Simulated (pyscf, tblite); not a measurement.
Routes from H₃C–CH₃ (SMILES CC) + NH₂• (SMILES [NH2])

Candidate steps break at most two bonds and form at most two. Each was searched with GFN2-xTB (tblite) first. Optimised with ωB97X-D3(BJ)/def2-SVP in PySCF. Correlated levels are frozen-core, on RHF or UHF. ΔMP2 is the change of the MP2 total energy from the triple- to the quadruple-zeta basis. Energies: CCSD(T)/def2-TZVPP + ΔMP2(QZVPP), kcal/mol, from the separated reactants, doublet surface; ΔG‡ with ideal gas, 1 atm, RRHO with modes under 100 cm⁻¹ raised to 100, one conformer, R ln 2 for chiral ones without a mode under 150 cm⁻¹.

```csv
products,type,ΔE‡,ΔE,ΔG‡ 298 K,ΔG‡ 900 K,ν‡ (cm⁻¹)
•H₂C–CH₃ + NH₃,hydrogen abstraction,11.9,-6.1,18.6,34.6,1790i
H₃C–NH₂ + CH₃•,substitution at C,50.3,+5.7,59.4,76.1,1304i
```

Candidates for which no direct saddle was found, with how the search ended (this doesn't prove that none exists):
- H₃C–CH₂–NH• + H₂: search ended on a saddle between other species

Plain bond fissions and candidates not yet searched are not listed, and one of them may be faster. Each barrier is that of the saddle found; lower ones may exist. The CCSD(T) − MP2 part came from the unnamed code, without density fitting, on the same reference. A UHF reference is spin-contaminated (<S²> up to 0.91), which harms MP2 most.
